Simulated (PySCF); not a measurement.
# C₅H₉F: runs on many settings, part 2 of 2

PySCF 2.14.0. Atoms count from 0.

### 5 J couplings: BLYP/6-31++G** in benzene

What the job is given:

```
{"job": {"kind": "j", "xc": "BLYP", "basis": "6-31++G**", "solvent": "benzene", "scf": {"aux": "def2-universal-jkfit"}}, "charge": 0, "multiplicity": 1}
C     -1.821391    -0.637356    -0.175995
C     -0.457833    -0.029030    -0.028305
C     -0.436276     1.467270     0.068010
C      0.645869    -0.765631     0.001516
C      2.074229    -0.345473     0.118866
F      0.530659    -2.125861    -0.078855
H     -2.335254    -0.193260    -1.027674
H     -1.761598    -1.711624    -0.322095
H     -2.416992    -0.439604     0.715216
H     -1.222250     1.800756     0.743024
H      0.513167     1.843558     0.434005
H     -0.633175     1.906352    -0.910418
H      2.690391    -1.046535    -0.440850
H      2.226303     0.652774    -0.277960
H      2.399738    -0.368346     1.159604
```

With the program's defaults for keys left out, this is: BLYP/6-31++G** indirect spin-spin coupling, non-relativistic, IEF-PCM benzene.

Standard output:

```text
final grid: 115992 points
cycle   1  E = -295.5566374751  dE =  4.297e-01  |g| = 6.758e-01  |ddm| = 5.592e+00
cycle   2  E = -295.3871362598  dE =  1.695e-01  |g| = 1.077e+00  |ddm| = 1.526e+01
cycle   3  E = -295.6599663834  dE = -2.728e-01  |g| = 2.013e-01  |ddm| = 1.217e+01
cycle   4  E = -295.6699641569  dE = -9.998e-03  |g| = 6.012e-02  |ddm| = 9.159e-01
cycle   5  E = -295.6707619598  dE = -7.978e-04  |g| = 2.464e-02  |ddm| = 2.248e-01
cycle   6  E = -295.6708710751  dE = -1.091e-04  |g| = 6.257e-03  |ddm| = 1.172e-01
cycle   7  E = -295.6708790170  dE = -7.942e-06  |g| = 6.640e-04  |ddm| = 2.739e-02
cycle   8  E = -295.6708791114  dE = -9.440e-08  |g| = 2.877e-04  |ddm| = 6.771e-03
cycle   9  E = -295.6708791315  dE = -2.014e-08  |g| = 5.818e-05  |ddm| = 1.173e-03
cycle  10  E = -295.6708791324  dE = -9.163e-10  |g| = 7.937e-06  |ddm| = 4.263e-04
converged SCF energy = -295.6708791324

Indirect spin-spin couplings (Hz)
  i      j    bonds     total        FC       PSO       DSO        SD
  0 C    1 C    1     53.616    54.365    -0.989     0.240         -
  0 C    2 C    2      0.446     0.621    -0.168    -0.007         -
  0 C    3 C    2     -0.460    -0.322    -0.134    -0.004         -
  0 C    4 C    3      1.440     1.462     0.056    -0.077         -
  0 C    5 F    3      7.716    10.783    -3.111     0.052    -0.008
  0 C    6 H    1    144.563   142.841     1.010     0.711         -
  0 C    7 H    1    146.564   144.955     0.857     0.752         -
  0 C    8 H    1    144.881   143.170     0.999     0.712         -
  0 C    9 H    3      3.526     3.497    -0.036     0.065         -
  0 C   10 H    3      6.432     6.608     0.264    -0.440         -
  0 C   11 H    3      1.133     1.165     0.054    -0.087         -
  0 C   13 H    4     -0.284    -0.184     0.168    -0.268         -
  0 C   14 H    4     -1.472    -1.386     0.187    -0.273         -
  1 C    2 C    1     54.724    55.398    -0.910     0.237         -
  1 C    3 C    1    109.425   116.450    -7.336     0.311         -
  1 C    4 C    2      5.435     5.698    -0.237    -0.026         -
  1 C    5 F    2     16.939    26.499   -16.352    -0.092     6.884
  1 C    6 H    2     -5.868    -5.878     0.033    -0.023         -
  1 C    7 H    2     -2.828    -2.687    -0.094    -0.046         -
  1 C    8 H    2     -5.978    -6.019     0.063    -0.022         -
  1 C    9 H    2     -5.772    -5.749     0.001    -0.024         -
  1 C   10 H    2     -3.044    -2.868    -0.103    -0.073         -
  1 C   11 H    2     -6.578    -6.627     0.073    -0.024         -
  1 C   12 H    3      3.642     3.801     0.254    -0.413         -
  1 C   13 H    3      1.309     1.536    -0.262     0.035         -
  1 C   14 H    3      6.060     6.184     0.089    -0.212         -
  2 C    3 C    2      6.243     6.232     0.004     0.007         -
  2 C    4 C    3      1.271     1.337    -0.073     0.008         -
  2 C    5 F    3      3.279     4.341    -1.606    -0.334     0.877
  2 C    6 H    3      2.517     2.507    -0.003     0.013         -
  2 C    7 H    3      7.133     7.300     0.280    -0.447         -
  2 C    8 H    3      1.683     1.687     0.037    -0.042         -
  2 C    9 H    1    146.473   144.799     0.979     0.695         -
  2 C   10 H    1    143.867   142.206     0.943     0.719         -
  2 C   11 H    1    144.672   142.988     0.987     0.697         -
  2 C   12 H    4      0.619     0.717     0.194    -0.292         -
  2 C   13 H    4      0.974     0.897    -0.163     0.240         -
  2 C   14 H    4     -1.318    -1.271     0.045    -0.092         -
  3 C    4 C    1     64.637    65.656    -1.284     0.265         -
  3 C    5 F    1   -229.666  -236.688     1.199     1.016     4.808
  3 C    6 H    3      5.992     6.111     0.190    -0.308         -
  3 C    7 H    3      2.987     3.280    -0.386     0.092         -
  3 C    8 H    3      5.975     6.103     0.147    -0.275         -
  3 C    9 H    3      7.564     7.658     0.230    -0.324         -
  3 C   10 H    3      3.864     3.910    -0.232     0.187         -
  3 C   11 H    3      6.487     6.604     0.072    -0.188         -
  3 C   12 H    2     -8.213    -8.147    -0.090     0.025         -
  3 C   13 H    2      0.935     1.007    -0.095     0.024         -
  3 C   14 H    2     -7.914    -7.866    -0.069     0.021         -
  4 C    5 F    2     24.828    29.199    -4.395    -0.077     0.101
  4 C    6 H    4     -0.979    -0.889     0.203    -0.292         -
  4 C    7 H    4     -0.258    -0.144     0.182    -0.296         -
  4 C    8 H    4     -1.072    -0.984     0.201    -0.289         -
  4 C    9 H    4     -0.583    -0.493     0.169    -0.259         -
  4 C   10 H    4      0.485     0.354    -0.166     0.297         -
  4 C   11 H    4     -1.262    -1.204     0.081    -0.139         -
  4 C   12 H    1    147.485   145.820     0.940     0.725         -
  4 C   13 H    1    147.434   145.774     0.935     0.725         -
  4 C   14 H    1    146.829   145.143     0.974     0.712         -
  5 F    6 H    4      3.491     5.116    -0.385    -0.977    -0.263
  5 F    7 H    4      2.615     2.925    -1.494     1.528    -0.345
  5 F    8 H    4      3.140     4.732    -0.481    -0.803    -0.309
  5 F    9 H    4      4.245     5.143     0.412    -1.257    -0.052
  5 F   10 H    4     -3.289    -1.083    -0.996    -1.189    -0.022
  5 F   11 H    4      6.155     6.569     0.569    -1.185     0.202
  5 F   12 H    3     15.786    16.465    -0.357     0.328    -0.650
  5 F   13 H    3     33.488    35.466    -0.114    -1.894     0.030
  5 F   14 H    3     -5.099    -5.035     0.707    -0.765    -0.005
  6 H    7 H    2    -13.145   -12.647     1.931    -2.430         -
  6 H    8 H    2    -16.510   -16.086     2.042    -2.466         -
  6 H    9 H    4     -0.743    -0.738     0.032    -0.036         -
  6 H   10 H    4     -0.410     0.109     1.128    -1.647         -
  6 H   11 H    4     -1.250    -1.504    -0.650     0.905         -
  6 H   12 H    5      1.924     2.269     0.713    -1.058         -
  6 H   13 H    5      0.158     0.411     0.537    -0.789         -
  6 H   14 H    5      3.257     3.657     0.881    -1.281         -
  7 H    8 H    2    -13.557   -13.078     1.919    -2.398         -
  7 H   10 H    4      2.193     2.746     1.238    -1.792         -
  7 H   11 H    4     -0.770    -0.307     0.994    -1.457         -
  7 H   12 H    5     -0.248     0.068     0.660    -0.976         -
  7 H   13 H    5     -0.317     0.085     0.810    -1.212         -
  7 H   14 H    5     -0.184     0.163     0.713    -1.060         -
  8 H    9 H    4     -0.569    -0.954    -0.901     1.286         -
  8 H   10 H    4     -0.692    -0.264     0.899    -1.326         -
  8 H   11 H    4     -1.837    -1.520     0.730    -1.047         -
  8 H   12 H    5      0.409     0.826     0.898    -1.314         -
  8 H   13 H    5      1.010     1.349     0.753    -1.092         -
  8 H   14 H    5      4.518     4.762     0.486    -0.730         -
  9 H   10 H    2    -13.268   -12.740     1.954    -2.482         -
  9 H   11 H    2    -16.394   -15.953     2.023    -2.464         -
  9 H   12 H    5      1.215     1.679     1.024    -1.488         -
  9 H   14 H    5      1.894     2.130     0.479    -0.715         -
 10 H   11 H    2    -13.890   -13.382     1.988    -2.496         -
 10 H   12 H    5     -0.221     0.055     0.680    -0.955         -
 10 H   13 H    5      0.720    -0.119    -1.936     2.775         -
 10 H   14 H    5      0.563     0.374    -0.467     0.656         -
 11 H   12 H    5      0.583     0.891     0.652    -0.960         -
 11 H   13 H    5      1.171     1.084    -0.280     0.368         -
 11 H   14 H    5      3.076     3.441     0.801    -1.166         -
 12 H   13 H    2    -14.226   -13.691     1.972    -2.507         -
 12 H   14 H    2    -16.406   -15.979     2.005    -2.432         -
 13 H   14 H    2    -14.792   -14.297     2.040    -2.534         -
```

Run time: 16 s. Hardware: 1 thread of Arm Neoverse V2, shared host; peak memory 0.72 GiB.

This basis has no tight s functions, so the Fermi-contact terms are rough.

Beyond four bonds or across contacts, the largest of 1 Hz or more: H8–H14 4.5 Hz, H6–H14 3.3 Hz, H11–H14 3.1 Hz, H6–H12 1.9 Hz.

A choice of the couplings up to four bonds, sorted by the number of bonds, with means over like pairs; isotopes 13C, 19F, 1H:

```csv
pair,bonds,J (Hz),Fermi contact (Hz),dihedral (°)
C3–F5,1,-229.7,-236.7,–
C4–H12,1,147.2,145.6,–
C0–H6,1,145.3,143.7,–
C2–H9,1,145.0,143.3,–
C1–C3,1,109.4,116.5,–
C3–C4,1,64.6,65.7,–
C1–C2,1,54.7,55.4,–
C0–C1,1,53.6,54.4,–
C4–F5,2,24.8,29.2,–
C1–F5,2,16.9,26.5,–
H12–H13,2,-15.1,-14.7,–
H9–H10,2,-14.5,-14.0,–
H6–H7,2,-14.4,-13.9,–
C2–C3,2,6.2,6.2,–
C1–C4,2,5.4,5.7,–
C1–H9,2,-5.1,-5.1,–
C3–H12,2,-5.1,-5.0,–
F5–H12,3,14.7,15.6,–
C0–F5,3,7.7,10.8,-1
C3–H9,3,6.0,6.1,–
C3–H6,3,5.0,5.2,–
C2–H6,3,3.8,3.8,–
C0–H9,3,3.7,3.8,–
C1–H12,3,3.7,3.8,–
C2–F5,3,3.3,4.3,179
C0–C4,3,1.4,1.5,179
F5–H6,4,3.1,4.3,–
F5–H9,4,2.4,3.5,–
```

Means hide unlike values in this fixed geometry: C3–H12 from -8.2 to 0.9 Hz; F5–H12 from -5.1 to 33.5 Hz; C2–H6 from 1.7 to 7.1 Hz. They hold only if the pairs exchange fast.

The spin-dipole term was solved for some atoms only; pairs without it lack that part.

Joined with the shifts from before (PBE0/pcSseg-1, scaled to CDCl3), the couplings predict the line list below for 500 MHz.

¹H NMR δ 2.08 (d of sept, J = 14.7, 1.1 Hz, 3H), 1.77 (dq, J = 3.1, 1.2 Hz, 3H), 1.66 (dq, J = 2.4, 1.0 Hz, 3H).

### 6 TDDFT and polarisability: OLYP/6-311+G(2d,p)

The job, as its differences from that of step 5:

```diff
@@ -1,2 +1,2 @@
-{"job": {"kind": "j", "xc": "BLYP", "basis": "6-31++G**", "solvent": "benzene", "scf": {"aux": "def2-universal-jkfit"}}, "charge": 0, "multiplicity": 1}
+{"job": {"kind": "uv", "xc": "OLYP", "basis": "6-311+G(2d,p)", "nstates": 3, "ntriplets": 2, "tda": true, "scf": {"conv": 1e-11}}, "charge": 0, "multiplicity": 1}
 C     -1.821391    -0.637356    -0.175995
```

Level: TDA OLYP/6-311+G(2d,p), vertical, gas phase, core orbitals frozen in the response.

Standard output:

```text
final grid: 115992 points
cycle   1  E = -295.6477871069  dE =  4.156e-01  |g| = 6.786e-01  |ddm| = 3.564e+00
cycle   2  E = -295.4863753911  dE =  1.614e-01  |g| = 1.096e+00  |ddm| = 8.365e+00
cycle   3  E = -295.7459239825  dE = -2.595e-01  |g| = 1.898e-01  |ddm| = 7.025e+00
cycle   4  E = -295.7538536509  dE = -7.930e-03  |g| = 7.252e-02  |ddm| = 3.022e-01
cycle   5  E = -295.7550184661  dE = -1.165e-03  |g| = 3.150e-02  |ddm| = 2.400e-01
cycle   6  E = -295.7552033854  dE = -1.849e-04  |g| = 7.038e-03  |ddm| = 6.838e-02
cycle   7  E = -295.7552137209  dE = -1.034e-05  |g| = 9.265e-04  |ddm| = 2.800e-02
cycle   8  E = -295.7552138841  dE = -1.633e-07  |g| = 4.222e-04  |ddm| = 2.813e-03
cycle   9  E = -295.7552139270  dE = -4.291e-08  |g| = 1.090e-04  |ddm| = 1.146e-03
cycle  10  E = -295.7552139301  dE = -3.062e-09  |g| = 1.237e-05  |ddm| = 5.314e-04
cycle  11  E = -295.7552139301  dE = -3.126e-11  |g| = 7.147e-06  |ddm| = 4.289e-05
cycle  12  E = -295.7552139301  dE = -1.171e-11  |g| = 1.554e-06  |ddm| = 1.631e-05
cycle  13  E = -295.7552139301  dE = -6.821e-13  |g| = 4.349e-07  |ddm| = 3.315e-06
converged SCF energy = -295.7552139301

Static polarisability (au): isotropic 64.670, principal 48.622 63.428 81.959

Singlet excitations
state   eV       nm        f      main configurations
  1   4.6525    266.5   0.00415   H->L 1.00
  2   5.1626    240.2   0.00092   H->L+1 0.95
  3   5.3421    232.1   0.00086   H->L+3 0.95

Triplet excitations (Tamm-Dancoff, eV): 4.3769 4.6123
```

It took 32 s on 1 thread of Arm Neoverse V2, shared host; peak memory 0.72 GiB.

This run: HOMO -5.25 eV, LUMO -0.63 eV; lowest singlet 4.65 eV.

### 7 Run by run: NMR shifts

Shifts (ppm) of some atoms, chosen among heavy atoms and hydrogens apart, means over like atoms, with basis size and wall time:

```csv
run,C3,C1,C0,C4,H6,H9,F5,functions,time
PBE0/pcSseg-1,160.3,114.8,18.0,17.1,1.77,1.65,-103.1,147,13 s
B97-2/pcSseg-1,157.7,112.8,18.2,17.3,1.77,1.65,-103.8,147,13 s
```

### 8 Side by side: electronic excitations

Excitations and ground-state properties, with basis size and wall time:

```csv
run,lowest singlet (eV),brightest (eV),f,gap (eV),α (Å³),μ (D),functions,time
PBE0/def2-SVPD,6.09,7.02,0.291,7.25,9.41,1.73,195,23 s
"OLYP/6-311+G(2d,p)",4.65,4.65,0.004,4.62,9.58,1.60,216,32 s
```

### 9 Summary of results

This closing draws on all 2 parts.

| quantity | value |
| --- | --- |
| ¹³C shifts against TMS (PBE0/pcSseg-1) | 160.3, 114.8, 19.8, 18.0, 17.1 ppm |
| ¹H shifts against TMS (PBE0/pcSseg-1, means over atoms taken as alike) | 2.09, 1.77, 1.65 ppm |
| ¹⁹F shifts against CFCl3 (PBE0/pcSseg-1) | -103.1 ppm |
| lowest singlet (PBE0/def2-SVPD) | 6.09 eV (204 nm), f = 0.003 |
| brightest single state of those computed | state 3, 7.02 eV, f = 0.291 |
| lowest triplet | 4.30 eV |
| largest coupling of the table (BLYP/6-31++G**) | ¹J(C,F) C3–F5, -229.7 Hz |
| range of the shift of C3 | 157.7 to 160.3 ppm |
| range of the lowest singlet | 4.65 to 6.09 eV |

**Reading.** Single values in the summary come from the first sound run of each kind (PBE0/pcSseg-1; PBE0/def2-SVPD; BLYP/6-31++G**), which need not be the best level. At PBE0/pcSseg-1: The widest tensor belongs to C1: span 181 ppm, with a paramagnetic part of -192 ppm. The first singlet state (HOMO→LUMO 0.98) lies at 6.09 eV and is weak; of the 6 states computed, the strongest absorption comes from state 3 at 7.02 eV. The lowest triplet lies 1.78 eV below the lowest singlet (triplets in Tamm-Dancoff, singlets in full TDDFT). At PBE0/def2-SVPD, states above −ε(HOMO) (6.61 eV) lie where TDDFT describes them poorly and they hang on the basis; the brightest is among them. Of the pairs tabulated at BLYP/6-31++G**, C3–F5 couples most strongly (-229.7 Hz; Fermi contact -236.7 Hz). Across the 2 runs the shift of C3 moves most, between 157.7 (B97-2/pcSseg-1) and 160.3 ppm (PBE0/pcSseg-1). The lowest singlet runs from 4.65 eV (OLYP/6-311+G(2d,p)) to 6.09 eV (PBE0/def2-SVPD), while the orbital gap spans 4.62 to 7.25 eV. Some runs use the Tamm-Dancoff approximation and others full TDDFT, which shifts states apart from functional and basis. The lowest state need not be the same one in every run. The runs solved for a few states only, so the brightest column depends on that window. Couplings from bases without tight functions are rough.
